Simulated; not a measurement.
**How the smallest direct gap on the k points sampled of tetragonal perovskite BaTiO₃ (room-temperature form, which distorts further on cooling) moves with the method**

No measured gap is used here.

```tsv
level (code)	value (eV)
LDA+SOC	2.09
r²SCAN+SOC	[?]
dielectric-dependent PBE hybrid	3.58
Hartree–Fock	12.34
```

Fill in the missing entries.


- r²SCAN+SOC, value (eV): 2.54

At these levels the smallest gap is indirect and lower: LDA+SOC 1.78, r²SCAN+SOC 2.22, dielectric-dependent PBE hybrid 3.25, Hartree–Fock 12.14 eV. Computed values are for a static lattice. Levels without +SOC have no spin–orbit coupling; where heavier elements are present it shifts gaps, mostly down, and can invert bands.  The dielectric-dependent PBE hybrid took an exact-exchange fraction of 0.163 (1/ε∞ as computed). All four values are at the same measured room-temperature cell (atoms relaxed with PBEsol). Cutoffs and k meshes differ between the levels. The program's density-functional and Hartree–Fock values are scalar-relativistic unless marked +SOC, with PAW data made under PBE.
